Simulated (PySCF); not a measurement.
Scan of CH3, doublet: map of symmetric stretch and umbrella angle. Scanned: C-H bond length and angle between the C-H bonds and the threefold axis (90 = planar).

Level of theory: unrestricted CAM-B3LYP/def2-TZVP in PySCF.

Energy in kJ/mol above the lowest grid point; x is the C-H bond length (Å), y the angle between the C-H bonds and the threefold axis (90 = planar) (°).

```
|@@@@@@@@@|
|@@##%@@@@|
|@*++*#@@@|
|@=--=+#@@|
|#-::-=*%@|
|*:..:-*#@|
|+.  .-+#@|
|=.  .:+#@|
|=   .:+#@|
|=   .:+#@|
|=   .:+#@|
```
Scale: ten equal steps from 0.0 (start of ' ') to 255.1 (end of '@'), in the order ' .:-=+*#%@'; x runs from 0.950 to 1.35, y from 90.0 (bottom) to 130 (top).

Values above 255 kJ/mol are shown as the top step.

Q: Where are the minima of this surface on the grid?

A: Points that lie below all their neighbours on the grid: x = 1.06, y = 90 on the edge of the grid (0.0 kJ/mol).
